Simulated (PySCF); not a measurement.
## How the method moves the gas-phase deprotonation enthalpies of acetic acid

Structure: `CC(=O)O` (C2H4O2). Atom numbers as in the mapped SMILES `[CH3:1][C:2](=[O:3])[OH:4]`.

All levels share the PBE0-D3(BJ)/ma-def2-SVP structures and the PBE0-D3(BJ)/ma-def2-SVP thermal terms; only the single-point energies (PySCF) change. Values are gas-phase deprotonation enthalpies (298 K, kJ/mol).

```
                             level    O4    C1   time
ωB97M-D3(BJ)/ma-def2-TZVP (grid 3)  1447  1544   30 s
           PBE0-D3(BJ)/aug-pcseg-1  1449  1551  8.2 s
           PBE0-D3(BJ)/ma-def2-SVP  1449  1548  5.6 s
      M06-2X/ma-def2-TZVP (grid 3)  1450  1542   30 s
           PBE0-D3(BJ)/aug-cc-pVDZ  1454  1548  9.2 s
          PBE0-D3(BJ)/ma-def2-TZVP  1457  1554      –
            BHandHLYP/ma-def2-TZVP  1462  1563   12 s
       M06-L/ma-def2-TZVP (grid 3)  1465  1573   52 s
             PBE0-D3(BJ)/def2-TZVP  1469  1567   11 s
                   HF/ma-def2-TZVP  1481  1590  3.9 s
```

Times are wall times for all single points of a level on 1 thread of Intel Xeon Platinum 8259CL @ 2.50GHz, a shared host; the dash marks the run that also made the structures. M06-L ran on a slower path of this set-up, which computes the density-fitting integrals anew in every SCF cycle while the other levels store them. So the times needn't show the usual order of cost, and those levels read slower than they are.

Hartree-Fock leaves out electron correlation, so its deprotonation energies can be off by tens of kJ/mol.

The widest spread is that of C1: 48 kJ/mol, from 1542 to 1590.

Bases without diffuse functions serve anions poorly.
